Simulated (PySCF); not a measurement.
Geometries of 3 isomers of C5H7N, from PBE0-D3(BJ)/def2-SVP geometry optimisation, gas phase in PySCF. One conformer each, no zero-point energy, no frequencies.

**Question.** Which isomer lies lowest at this level?
A.
```xyz
13
angstrom
C      2.219    0.204   -0.092
C      0.828   -0.264   -0.355
C     -0.232    0.010    0.409
C     -1.621   -0.490    0.125
C     -2.589    0.593   -0.040
N     -3.343    1.462   -0.165
H      2.909   -0.648    0.017
H      2.597    0.806   -0.935
H      2.279    0.815    0.820
H      0.681   -0.882   -1.251
H     -0.115    0.633    1.303
H     -1.634   -1.109   -0.786
H     -1.981   -1.131    0.950
```
B.
```xyz
13
angstrom
C      2.448    0.039   -0.028
N      1.311   -0.066    0.516
C      0.199   -0.382   -0.294
C     -0.950   -1.155    0.366
C     -1.093    0.252    0.031
C     -1.798    1.370    0.034
H      3.322    0.287    0.591
H      2.623   -0.106   -1.113
H      0.390   -0.605   -1.358
H     -1.456   -1.918   -0.236
H     -0.800   -1.414    1.420
H     -1.376    2.302   -0.353
H     -2.820    1.396    0.422
```
C.
```xyz
13
angstrom
H      3.012   -0.170   -1.098
N      2.220    0.342   -0.701
C      1.343   -0.474   -0.272
C      0.085   -0.018    0.303
C     -1.095   -0.801    0.788
C     -1.247    0.113   -0.374
C     -0.568    1.317    0.182
H      1.455   -1.576   -0.310
H     -1.546   -0.524    1.753
H     -1.096   -1.877    0.582
H     -1.484   -0.128   -1.409
H     -0.978    1.789    1.086
H     -0.101    2.006   -0.529
```

**Answer.** A. That is `C(C/C=C/C)#N`, 29.2 kcal/mol below the next.

```tsv
SMILES	atoms numbered as above	E (Eh)	relative (kcal/mol)	relative (kJ/mol)	dipole (D)
C/C=C/CC#N	[CH3:1]/[CH:2]=[CH:3]/[CH2:4][C:5]#[N:6]	-248.98253	0.0	0.0	4.20
[H]/N=C/[C@]12C[C@H]1C2	[H]/[N:2]=[CH:3]/[C@:4]12[CH2:5][C@H:6]1[CH2:7]2	-248.93607	29.2	122.0	2.03
C=N[C@H]1CC1=C	[CH2:1]=[N:2][C@H:3]1[CH2:4][C:5]1=[CH2:6]	-248.92451	36.4	152.3	1.29
```

As drawn, the lowest has a C≡N group, which the highest lacks; the highest has a three-membered ring and a C=N bond, which the lowest lacks.

Time and hardware: 3 timed runs behind this (PBE0-D3(BJ)/def2-SVP geometry optimisation; inputs of 13 atoms) needed 41 to 69 s of wall time each, on one thread of Arm Neoverse N1 or Arm Neoverse V2 (where recorded). Some hosts were shared with other jobs, which can slow a run.
